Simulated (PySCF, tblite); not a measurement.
# C3H4O2: Lewis adducts, NMR shifts, part 3 of 4

tblite 0.8.0 and PySCF 2.14.0. Atoms count from 0.

## 22. NMR shifts (C₃H₅O₂−): GIAO PBE0/pcSseg-1

What the job is given:

```
{"job": {"kind": "nmr", "xc": "PBE0", "basis": "pcSseg-1", "pop": false}, "charge": -1, "multiplicity": 1}
O      2.311638    -0.011257    -0.447489
C      1.255573    -0.197592     0.206993
C      0.009194     0.739434     0.078243
C     -0.847469    -0.510597    -0.058151
O      0.222140    -1.367561    -0.318566
H     -0.180472     1.426944     0.923003
H      0.092472     1.309300    -0.860539
H     -1.612083    -0.501806    -0.866596
H     -1.394679    -0.754735     0.887290
H      1.365582    -0.524253     1.289249
```

Method: GIAO PBE0/pcSseg-1 NMR shielding, non-relativistic, gas phase.

What it wrote:

```text
coarse grid: 8536 points
cycle   1  E = -267.1423904923  dE =  6.823e-01  |g| = 1.060e+00  |ddm| = 2.728e+00
cycle   2  E = -266.3998104742  dE =  7.426e-01  |g| = 2.135e+00  |ddm| = 6.309e+00
cycle   3  E = -267.3515473272  dE = -9.517e-01  |g| = 2.558e-01  |ddm| = 5.529e+00
cycle   4  E = -267.3598078195  dE = -8.260e-03  |g| = 1.897e-01  |ddm| = 4.564e-01
cycle   5  E = -267.3661790209  dE = -6.371e-03  |g| = 4.475e-02  |ddm| = 1.752e-01
cycle   6  E = -267.3665764220  dE = -3.974e-04  |g| = 1.117e-02  |ddm| = 4.434e-02
cycle   7  E = -267.3666025298  dE = -2.611e-05  |g| = 1.576e-03  |ddm| = 1.348e-02
cycle   8  E = -267.3666031116  dE = -5.817e-07  |g| = 2.818e-04  |ddm| = 2.633e-03
final grid: 82904 points
cycle   9  E = -267.4181030206  dE = -1.066e-05  |g| = 1.170e-02  |ddm| = 2.000e-02
cycle  10  E = -267.4180582984  dE =  4.472e-05  |g| = 1.950e-02  |ddm| = 2.295e-02
cycle  11  E = -267.4181274778  dE = -6.918e-05  |g| = 9.018e-04  |ddm| = 1.660e-02
cycle  12  E = -267.4181276371  dE = -1.593e-07  |g| = 2.485e-04  |ddm| = 1.226e-03
cycle  13  E = -267.4181276449  dE = -7.819e-09  |g| = 1.454e-04  |ddm| = 3.209e-04
cycle  14  E = -267.4181276489  dE = -4.040e-09  |g| = 1.947e-05  |ddm| = 1.462e-04
cycle  15  E = -267.4181276490  dE = -8.180e-11  |g| = 2.722e-06  |ddm| = 2.735e-05
converged SCF energy = -267.4181276490

GIAO shielding tensors (ppm)
atom      isotropic    diamagn.    paramagn.     s11        s22        s33       span
  0 O       55.908     398.005    -342.097   -119.834     35.263    252.296    372.130
  1 C       65.372     236.727    -171.355      1.597     81.573    112.946    111.349
  2 C      133.240     251.124    -117.885    102.647    124.216    172.855     70.208
  3 C      125.438     241.963    -116.525     91.048    121.384    163.882     72.834
  4 O      160.490     402.768    -242.278     41.493    112.090    327.888    286.395
  5 H       29.213      30.992      -1.778     26.487     28.048     33.105      6.618
  6 H       29.884      31.334      -1.449     28.494     29.003     32.157      3.662
  7 H       27.691      29.295      -1.605     24.931     25.379     32.762      7.831
  8 H       27.411      29.230      -1.819     24.705     26.094     31.434      6.730
  9 H       23.829      27.813      -3.984     20.463     23.657     27.367      6.904
```

Wall time 5.9 s (1 thread of Arm Neoverse V2, shared host); peak memory 0.55 GiB.

No reference compound was run at this level, so shieldings alone are listed.

```csv
atoms,environment,σ (ppm)
C1,"carbon bonded to C, 2 O, H",65.4
C3,"carbon bonded to C, O, 2 H",125.4
C2,"carbon bonded to 2 C, 2 H",133.2
H9,"hydrogen on a carbon bonded to C, 2 O",23.83
H8,"hydrogen on a carbon bonded to C, O",27.41
H7,"hydrogen on a carbon bonded to C, O",27.69
H5,hydrogen on a carbon bonded to 2 C,29.21
H6,hydrogen on a carbon bonded to 2 C,29.88
O0,oxygen bonded to C,55.9
O4,oxygen bonded to 2 C,160.5
```

Ring of atoms C1, C2, C3, O4: NICS(0) -3.1, NICS(1) -0.7, NICS(1)zz 1.2 ppm (means of both faces).

## 23. NMR shifts (C3H4FO2−): GIAO PBE0/pcSseg-1

What the job is given:

```
{"job": {"kind": "nmr", "xc": "PBE0", "basis": "pcSseg-1", "pop": false}, "charge": -1, "multiplicity": 1}
O      2.302381    -0.010610    -0.531485
C      1.256640    -0.195427     0.086346
C     -0.000154     0.737173     0.099808
C     -0.796832    -0.550873    -0.063934
O      0.354568    -1.331065    -0.306508
H     -0.153017     1.327752     1.014430
H     -0.007363     1.382836    -0.790608
H     -1.508985    -0.583258    -0.912543
H     -1.338733    -0.861516     0.853853
F      1.477270    -0.485861     1.557071
```

With the program's defaults for keys left out, this is: GIAO PBE0/pcSseg-1 NMR shielding, non-relativistic, gas phase.

What it wrote:

```text
coarse grid: 9000 points
cycle   1  E = -366.3139834725  dE =  8.467e-01  |g| = 1.118e+00  |ddm| = 2.754e+00
cycle   2  E = -365.9557429044  dE =  3.582e-01  |g| = 1.818e+00  |ddm| = 3.224e+00
cycle   3  E = -366.5308657187  dE = -5.751e-01  |g| = 2.370e-01  |ddm| = 2.397e+00
cycle   4  E = -366.5408721974  dE = -1.001e-02  |g| = 7.803e-02  |ddm| = 2.321e-01
cycle   5  E = -366.5416773068  dE = -8.051e-04  |g| = 2.830e-02  |ddm| = 5.998e-02
cycle   6  E = -366.5418341980  dE = -1.569e-04  |g| = 5.607e-03  |ddm| = 2.492e-02
cycle   7  E = -366.5418391635  dE = -4.966e-06  |g| = 2.207e-03  |ddm| = 4.794e-03
final grid: 89136 points
cycle   8  E = -366.6067213956  dE = -1.193e-05  |g| = 1.417e-02  |ddm| = 2.011e-02
cycle   9  E = -366.6066608626  dE =  6.053e-05  |g| = 2.336e-02  |ddm| = 2.438e-02
cycle  10  E = -366.6067555883  dE = -9.473e-05  |g| = 9.529e-04  |ddm| = 1.659e-02
cycle  11  E = -366.6067557443  dE = -1.560e-07  |g| = 3.385e-04  |ddm| = 9.217e-04
cycle  12  E = -366.6067557617  dE = -1.732e-08  |g| = 1.041e-04  |ddm| = 2.705e-04
cycle  13  E = -366.6067557635  dE = -1.870e-09  |g| = 3.167e-05  |ddm| = 1.015e-04
cycle  14  E = -366.6067557637  dE = -1.771e-10  |g| = 1.279e-05  |ddm| = 3.331e-05
converged SCF energy = -366.6067557637

GIAO shielding tensors (ppm)
atom      isotropic    diamagn.    paramagn.     s11        s22        s33       span
  0 O      100.660     400.378    -299.718     30.538    118.988    152.453    121.915
  1 C       57.993     239.934    -181.941     -0.384     41.037    133.325    133.710
  2 C      135.123     250.643    -115.520    103.553    130.532    171.285     67.733
  3 C      128.717     243.605    -114.888     94.214    130.468    161.468     67.255
  4 O      138.310     402.700    -264.390     24.440     86.517    303.973    279.533
  5 H       28.781      30.514      -1.732     26.380     27.300     32.664      6.283
  6 H       29.377      31.116      -1.739     27.513     28.186     32.431      4.918
  7 H       28.109      29.611      -1.502     24.964     26.351     33.011      8.047
  8 H       27.776      29.316      -1.539     24.882     26.132     32.315      7.433
  9 F      194.773     480.918    -286.145     59.296    126.772    398.251    338.955
```

It took 7.6 s on 1 thread of Arm Neoverse V2, shared host; peak memory 0.6 GiB.

No reference compound was run at this level, so shieldings alone are listed.

| atoms | environment | σ (ppm) |
| --- | --- | --- |
| C1 | carbon bonded to C, F, 2 O | 58.0 |
| C3 | carbon bonded to C, O, 2 H | 128.7 |
| C2 | carbon bonded to 2 C, 2 H | 135.1 |
| H8 | hydrogen on a carbon bonded to C, O | 27.78 |
| H7 | hydrogen on a carbon bonded to C, O | 28.11 |
| H5 | hydrogen on a carbon bonded to 2 C | 28.78 |
| H6 | hydrogen on a carbon bonded to 2 C | 29.38 |
| O0 | oxygen bonded to C | 100.7 |
| O4 | oxygen bonded to 2 C | 138.3 |
| F9 | fluorine bonded to C | 194.8 |

Ring of atoms C1, C2, C3, O4: NICS(0) -3.8, NICS(1) -0.8, NICS(1)zz -0.4 ppm (means of both faces).

## 24. Spectra of the species

What the job is given:

```
{"job": {"kind": "la", "atoms": [1], "partners": ["H-", "F-"], "geom": {"xc": "PBE0", "basis": "ma-def2-SVP", "d3": "d3bj", "grid": 1}, "hess": 1, "level": {"xc": "wB97X", "basis": "ma-def2-TZVP", "d3": "d3bj", "solvents": ["dichloromethane"]}, "spectra": true}, "charge": 0, "multiplicity": 1}
O      2.312301    -0.340154    -0.263731
C      1.132519    -0.292511    -0.147165
C      0.065766     0.766593     0.081713
C     -0.880463    -0.432392     0.023467
O      0.244216    -1.322126    -0.189189
H      0.151436     1.284186     1.046755
H     -0.014154     1.502282    -0.730027
H     -1.571969    -0.467747    -0.829741
H     -1.406537    -0.685072     0.954454
```

What it wrote:

```text
nmr O=C1CCO1 +0: GIAO PBE0/pcSseg-1 NMR shielding, non-relativistic, gas phase
nmr [O-][C@H]1CCO1 -1: GIAO PBE0/pcSseg-1 NMR shielding, non-relativistic, gas phase
nmr [O-][C@@]1(F)CCO1 -1: GIAO PBE0/pcSseg-1 NMR shielding, non-relativistic, gas phase
```

Wall time 19 s (1 thread of Arm Neoverse V2, shared host); peak memory 0.6 GiB.

This step only lists the spectra that were run on the species above.

## 25. Single point (C3H4O2): BLYP-D3(BJ)/ma-def2-TZVP

Geometry: PBE0-D3(BJ)/ma-def2-SVP.

What the job is given:

```
{"job": {"kind": "sp", "xc": "BLYP", "basis": "ma-def2-TZVP", "d3": "d3bj", "grid": 2}, "charge": 0, "multiplicity": 1}
O      2.312301    -0.340154    -0.263731
C      1.132519    -0.292511    -0.147165
C      0.065766     0.766593     0.081713
C     -0.880463    -0.432392     0.023467
O      0.244216    -1.322126    -0.189189
H      0.151436     1.284186     1.046755
H     -0.014154     1.502282    -0.730027
H     -1.571969    -0.467747    -0.829741
H     -1.406537    -0.685072     0.954454
```

What it wrote:

```text
coarse grid: 7912 points
cycle   1  E = -267.0128606827  dE =  8.294e-01  |g| = 1.052e+00  |ddm| = 2.335e+00
cycle   2  E = -265.8207743929  dE =  1.192e+00  |g| = 2.609e+00  |ddm| = 3.552e+00
cycle   3  E = -267.1441811278  dE = -1.323e+00  |g| = 5.622e-01  |ddm| = 3.178e+00
cycle   4  E = -267.1998984714  dE = -5.572e-02  |g| = 2.483e-01  |ddm| = 4.887e-01
cycle   5  E = -267.2082559699  dE = -8.357e-03  |g| = 1.051e-01  |ddm| = 1.859e-01
cycle   6  E = -267.2106062662  dE = -2.350e-03  |g| = 1.614e-02  |ddm| = 7.276e-02
cycle   7  E = -267.2106587971  dE = -5.253e-05  |g| = 3.472e-03  |ddm| = 1.282e-02
cycle   8  E = -267.2106611117  dE = -2.315e-06  |g| = 1.558e-03  |ddm| = 4.390e-03
final grid: 77528 points
cycle   9  E = -267.2084268178  dE = -5.030e-05  |g| = 1.063e-02  |ddm| = 8.063e-02
cycle  10  E = -267.2083487128  dE =  7.810e-05  |g| = 2.295e-02  |ddm| = 1.783e-02
cycle  11  E = -267.2084470145  dE = -9.830e-05  |g| = 3.166e-03  |ddm| = 1.331e-02
cycle  12  E = -267.2084487981  dE = -1.784e-06  |g| = 9.899e-04  |ddm| = 2.721e-03
cycle  13  E = -267.2084489172  dE = -1.191e-07  |g| = 5.353e-04  |ddm| = 9.203e-04
cycle  14  E = -267.2084489736  dE = -5.638e-08  |g| = 5.128e-05  |ddm| = 3.602e-04
cycle  15  E = -267.2084489740  dE = -4.391e-10  |g| = 2.339e-05  |ddm| = 5.643e-05
converged SCF energy = -267.2084489740
```

Wall time 14 s (1 thread of Arm Neoverse V2, shared host); peak memory 0.64 GiB.

## 26. Single point (C₃H₅O₂−): BLYP-D3(BJ)/ma-def2-TZVP

Geometry: PBE0-D3(BJ)/ma-def2-SVP.

What the job is given:

```
{"job": {"kind": "sp", "xc": "BLYP", "basis": "ma-def2-TZVP", "d3": "d3bj", "grid": 2}, "charge": -1, "multiplicity": 1}
O      2.311638    -0.011257    -0.447489
C      1.255573    -0.197592     0.206993
C      0.009194     0.739434     0.078243
C     -0.847469    -0.510597    -0.058151
O      0.222140    -1.367561    -0.318566
H     -0.180472     1.426944     0.923003
H      0.092472     1.309300    -0.860539
H     -1.612083    -0.501806    -0.866596
H     -1.394679    -0.754735     0.887290
H      1.365582    -0.524253     1.289249
```

What it wrote:

```text
coarse grid: 8536 points
cycle   1  E = -267.4725764263  dE =  6.726e-01  |g| = 1.283e+00  |ddm| = 2.322e+00
cycle   2  E = -258.1557589097  dE =  9.317e+00  |g| = 4.715e+00  |ddm| = 4.891e+02
cycle   3  E = -267.7059558137  dE = -9.550e+00  |g| = 5.958e-01  |ddm| = 4.890e+02
cycle   4  E = -267.7592429396  dE = -5.329e-02  |g| = 4.532e-01  |ddm| = 1.860e+00
cycle   5  E = -267.8060291869  dE = -4.679e-02  |g| = 1.089e-01  |ddm| = 7.135e-01
cycle   6  E = -267.8059796333  dE =  4.955e-05  |g| = 1.140e-01  |ddm| = 4.935e-01
cycle   7  E = -267.8084869344  dE = -2.507e-03  |g| = 1.350e-02  |ddm| = 2.472e-01
cycle   8  E = -267.8085224654  dE = -3.553e-05  |g| = 6.734e-03  |ddm| = 4.233e-02
cycle   9  E = -267.8085319260  dE = -9.461e-06  |g| = 1.613e-03  |ddm| = 8.684e-03
final grid: 82904 points
cycle  10  E = -267.8049346564  dE = -7.295e-05  |g| = 6.020e-03  |ddm| = 1.382e-01
cycle  11  E = -267.8049129517  dE =  2.170e-05  |g| = 1.211e-02  |ddm| = 1.532e-02
cycle  12  E = -267.8049410963  dE = -2.814e-05  |g| = 2.016e-03  |ddm| = 1.371e-02
cycle  13  E = -267.8049418046  dE = -7.083e-07  |g| = 7.286e-04  |ddm| = 9.225e-03
cycle  14  E = -267.8049419275  dE = -1.229e-07  |g| = 1.462e-04  |ddm| = 2.321e-03
cycle  15  E = -267.8049419282  dE = -6.904e-10  |g| = 1.386e-04  |ddm| = 4.710e-04
cycle  16  E = -267.8049419315  dE = -3.303e-09  |g| = 2.730e-05  |ddm| = 3.136e-04
converged SCF energy = -267.8049419315
```

Run time: 16 s. Hardware: 1 thread of Arm Neoverse V2, shared host; peak memory 0.68 GiB.

## 27. Single point (H−): BLYP-D3(BJ)/aug-cc-pVQZ

Geometry: atom.

What the job is given:

```
{"job": {"kind": "sp", "xc": "BLYP", "basis": "aug-cc-pVQZ", "d3": "d3bj", "grid": 2}, "charge": -1, "multiplicity": 1}
H      0.000000     0.000000     0.000000
```

What it wrote:

```text
coarse grid: 624 points
cycle   1  E = -0.4707798587  dE = -2.110e-02  |g| = 2.425e-01  |ddm| = 6.818e-01
cycle   2  E = -0.3684059230  dE =  1.024e-01  |g| = 2.259e-01  |ddm| = 3.802e+00
cycle   3  E = -0.5204536488  dE = -1.520e-01  |g| = 1.321e-01  |ddm| = 3.414e+00
cycle   4  E = -0.5274415548  dE = -6.988e-03  |g| = 1.035e-01  |ddm| = 1.662e-01
cycle   5  E = -0.5266299500  dE =  8.116e-04  |g| = 1.084e-01  |ddm| = 1.912e-02
cycle   6  E = -0.5358036808  dE = -9.174e-03  |g| = 1.824e-02  |ddm| = 3.745e-01
cycle   7  E = -0.5361069512  dE = -3.033e-04  |g| = 1.069e-03  |ddm| = 9.054e-02
cycle   8  E = -0.5361080302  dE = -1.079e-06  |g| = 9.687e-05  |ddm| = 4.940e-03
final grid: 5376 points
cycle   9  E = -0.5363873712  dE = -1.946e-07  |g| = 4.348e-04  |ddm| = 8.948e-03
cycle  10  E = -0.5363867757  dE =  5.955e-07  |g| = 9.154e-04  |ddm| = 6.372e-03
cycle  11  E = -0.5363875387  dE = -7.630e-07  |g| = 9.023e-06  |ddm| = 4.504e-03
cycle  12  E = -0.5363875388  dE = -7.421e-11  |g| = 1.368e-06  |ddm| = 4.203e-05
converged SCF energy = -0.5363875388
```


## 28. Single point (C3H5O2−): BLYP-D3(BJ)/ma-def2-TZVP in acetonitrile

Geometry: PBE0-D3(BJ)/ma-def2-SVP.

What the job is given:

```
{"job": {"kind": "sp", "xc": "BLYP", "basis": "ma-def2-TZVP", "d3": "d3bj", "grid": 2, "solvent": "acetonitrile"}, "charge": -1, "multiplicity": 1}
O      2.311638    -0.011257    -0.447489
C      1.255573    -0.197592     0.206993
C      0.009194     0.739434     0.078243
C     -0.847469    -0.510597    -0.058151
O      0.222140    -1.367561    -0.318566
H     -0.180472     1.426944     0.923003
H      0.092472     1.309300    -0.860539
H     -1.612083    -0.501806    -0.866596
H     -1.394679    -0.754735     0.887290
H      1.365582    -0.524253     1.289249
```

What it wrote:

```text
final grid: 82904 points
cycle   1  E = -267.9000759279  dE = -2.856e-03  |g| = 1.126e-01  |ddm| = 1.828e+00
cycle   2  E = -267.8870053111  dE =  1.307e-02  |g| = 2.878e-01  |ddm| = 4.296e-01
cycle   3  E = -267.9028800618  dE = -1.587e-02  |g| = 2.541e-02  |ddm| = 3.018e-01
cycle   4  E = -267.9030081007  dE = -1.280e-04  |g| = 1.141e-02  |ddm| = 2.923e-02
cycle   5  E = -267.9030279329  dE = -1.983e-05  |g| = 4.997e-03  |ddm| = 1.019e-02
cycle   6  E = -267.9030324483  dE = -4.515e-06  |g| = 6.704e-04  |ddm| = 3.529e-03
cycle   7  E = -267.9030325472  dE = -9.891e-08  |g| = 8.651e-05  |ddm| = 8.915e-04
cycle   8  E = -267.9030325487  dE = -1.527e-09  |g| = 4.047e-05  |ddm| = 1.176e-04
converged SCF energy = -267.9030325487
```

It took 6.6 s on 1 thread of Arm Neoverse V2, shared host; peak memory 0.9 GiB.

## 29. Single point (C3H4O2): BLYP-D3(BJ)/ma-def2-TZVP in acetonitrile

Geometry: PBE0-D3(BJ)/ma-def2-SVP.

What the job is given:

```
{"job": {"kind": "sp", "xc": "BLYP", "basis": "ma-def2-TZVP", "d3": "d3bj", "grid": 2, "solvent": "acetonitrile"}, "charge": 0, "multiplicity": 1}
O      2.312301    -0.340154    -0.263731
C      1.132519    -0.292511    -0.147165
C      0.065766     0.766593     0.081713
C     -0.880463    -0.432392     0.023467
O      0.244216    -1.322126    -0.189189
H      0.151436     1.284186     1.046755
H     -0.014154     1.502282    -0.730027
H     -1.571969    -0.467747    -0.829741
H     -1.406537    -0.685072     0.954454
```

What it wrote:

```text
final grid: 77528 points
cycle   1  E = -267.2181931686  dE = -6.695e-04  |g| = 8.323e-02  |ddm| = 3.555e-01
cycle   2  E = -267.2096246698  dE =  8.568e-03  |g| = 2.344e-01  |ddm| = 1.939e-01
cycle   3  E = -267.2195240083  dE = -9.899e-03  |g| = 2.290e-02  |ddm| = 1.289e-01
cycle   4  E = -267.2196146610  dE = -9.065e-05  |g| = 7.482e-03  |ddm| = 1.667e-02
cycle   5  E = -267.2196241898  dE = -9.529e-06  |g| = 2.341e-03  |ddm| = 5.338e-03
cycle   6  E = -267.2196253075  dE = -1.118e-06  |g| = 3.366e-04  |ddm| = 1.402e-03
cycle   7  E = -267.2196253299  dE = -2.239e-08  |g| = 9.975e-05  |ddm| = 2.662e-04
cycle   8  E = -267.2196253322  dE = -2.298e-09  |g| = 1.900e-05  |ddm| = 7.891e-05
converged SCF energy = -267.2196253322
```

Wall time 5.9 s (1 thread of Arm Neoverse V2, shared host); peak memory 0.83 GiB.

## 30. Single point (H−): BLYP-D3(BJ)/aug-cc-pVQZ in acetonitrile

Geometry: atom.

What the job is given:

```
{"job": {"kind": "sp", "xc": "BLYP", "basis": "aug-cc-pVQZ", "d3": "d3bj", "grid": 2, "solvent": "acetonitrile"}, "charge": -1, "multiplicity": 1}
H      0.000000     0.000000     0.000000
```

What it wrote:

```text
final grid: 5376 points
cycle   1  E = -0.6434199792  dE = -2.333e-02  |g| = 1.410e-01  |ddm| = 1.205e+00
cycle   2  E = -0.6475842488  dE = -4.164e-03  |g| = 8.530e-02  |ddm| = 6.847e-01
cycle   3  E = -0.6520797887  dE = -4.496e-03  |g| = 6.872e-03  |ddm| = 2.854e-01
cycle   4  E = -0.6521002072  dE = -2.042e-05  |g| = 1.917e-04  |ddm| = 1.862e-02
cycle   5  E = -0.6521002227  dE = -1.548e-08  |g| = 1.218e-06  |ddm| = 5.607e-04
cycle   6  E = -0.6521002227  dE = -7.041e-13  |g| = 2.510e-08  |ddm| = 7.166e-06
converged SCF energy = -0.6521002227
```

Wall time 0.06 s (1 thread of Arm Neoverse V2, shared host).

## 31. Single point (C₃H₄FO₂−): BLYP-D3(BJ)/ma-def2-TZVP

Geometry: PBE0-D3(BJ)/ma-def2-SVP.

What the job is given:

```
{"job": {"kind": "sp", "xc": "BLYP", "basis": "ma-def2-TZVP", "d3": "d3bj", "grid": 2}, "charge": -1, "multiplicity": 1}
O      2.302381    -0.010610    -0.531485
C      1.256640    -0.195427     0.086346
C     -0.000154     0.737173     0.099808
C     -0.796832    -0.550873    -0.063934
O      0.354568    -1.331065    -0.306508
H     -0.153017     1.327752     1.014430
H     -0.007363     1.382836    -0.790608
H     -1.508985    -0.583258    -0.912543
H     -1.338733    -0.861516     0.853853
F      1.477270    -0.485861     1.557071
```

What it wrote:

```text
coarse grid: 9000 points
cycle   1  E = -366.7960713104  dE =  8.360e-01  |g| = 1.347e+00  |ddm| = 2.402e+00
cycle   2  E = -360.4994916506  dE =  6.297e+00  |g| = 4.215e+00  |ddm| = 8.729e+01
cycle   3  E = -366.9099156306  dE = -6.410e+00  |g| = 9.513e-01  |ddm| = 8.721e+01
cycle   4  E = -367.1095974827  dE = -1.997e-01  |g| = 3.286e-01  |ddm| = 1.081e+00
cycle   5  E = -367.1111609567  dE = -1.563e-03  |g| = 3.329e-01  |ddm| = 6.989e-01
cycle   6  E = -367.1291818953  dE = -1.802e-02  |g| = 6.084e-02  |ddm| = 3.170e-01
cycle   7  E = -367.1298561710  dE = -6.743e-04  |g| = 2.340e-02  |ddm| = 8.195e-02
cycle   8  E = -367.1299455542  dE = -8.938e-05  |g| = 8.020e-03  |ddm| = 2.647e-02
cycle   9  E = -367.1299559757  dE = -1.042e-05  |g| = 2.109e-03  |ddm| = 9.322e-03
cycle  10  E = -367.1299566846  dE = -7.089e-07  |g| = 1.053e-03  |ddm| = 3.468e-03
final grid: 89136 points
cycle  11  E = -367.1306841740  dE = -8.280e-05  |g| = 8.584e-03  |ddm| = 1.141e-01
cycle  12  E = -367.1306346327  dE =  4.954e-05  |g| = 1.852e-02  |ddm| = 1.676e-02
cycle  13  E = -367.1306965512  dE = -6.192e-05  |g| = 2.365e-03  |ddm| = 1.446e-02
cycle  14  E = -367.1306975190  dE = -9.678e-07  |g| = 9.533e-04  |ddm| = 3.728e-03
cycle  15  E = -367.1306976633  dE = -1.443e-07  |g| = 3.275e-04  |ddm| = 9.845e-04
cycle  16  E = -367.1306976821  dE = -1.876e-08  |g| = 9.967e-05  |ddm| = 4.537e-04
cycle  17  E = -367.1306976835  dE = -1.462e-09  |g| = 5.033e-05  |ddm| = 1.208e-04
converged SCF energy = -367.1306976835
```

It took 23 s on 1 thread of Arm Neoverse V2, shared host; peak memory 0.74 GiB.

## 32. Single point (F−): BLYP-D3(BJ)/ma-def2-TZVP

Geometry: atom.

What the job is given:

```
{"job": {"kind": "sp", "xc": "BLYP", "basis": "ma-def2-TZVP", "d3": "d3bj", "grid": 2}, "charge": -1, "multiplicity": 1}
F      0.000000     0.000000     0.000000
```

What it wrote:

```text
coarse grid: 1088 points
cycle   1  E = -99.7271289948  dE =  3.219e-03  |g| = 9.329e-01  |ddm| = 3.437e-01
cycle   2  E = -94.9693931934  dE =  4.758e+00  |g| = 4.227e+00  |ddm| = 3.423e+00
cycle   3  E = -99.8922882705  dE = -4.923e+00  |g| = 7.971e-02  |ddm| = 3.209e+00
cycle   4  E = -99.8930067408  dE = -7.185e-04  |g| = 8.416e-02  |ddm| = 1.583e-01
cycle   5  E = -99.8941546900  dE = -1.148e-03  |g| = 3.282e-02  |ddm| = 3.000e-02
cycle   6  E = -99.8943267042  dE = -1.720e-04  |g| = 8.370e-03  |ddm| = 1.229e-02
cycle   7  E = -99.8943382907  dE = -1.159e-05  |g| = 8.466e-05  |ddm| = 4.067e-03
cycle   8  E = -99.8943382921  dE = -1.396e-09  |g| = 7.197e-07  |ddm| = 4.874e-05
final grid: 11608 points
cycle   9  E = -99.8967285003  dE = -1.405e-06  |g| = 2.180e-03  |ddm| = 3.352e-03
cycle  10  E = -99.8967230375  dE =  5.463e-06  |g| = 6.186e-03  |ddm| = 3.713e-03
cycle  11  E = -99.8967291521  dE = -6.115e-06  |g| = 2.736e-04  |ddm| = 2.975e-03
cycle  12  E = -99.8967291652  dE = -1.308e-08  |g| = 1.800e-05  |ddm| = 1.509e-04
cycle  13  E = -99.8967291652  dE = -6.081e-11  |g| = 5.063e-08  |ddm| = 1.020e-05
converged SCF energy = -99.8967291652
```

Wall time 0.12 s (1 thread of Arm Neoverse V2, shared host).

[end of part 3 of 4]
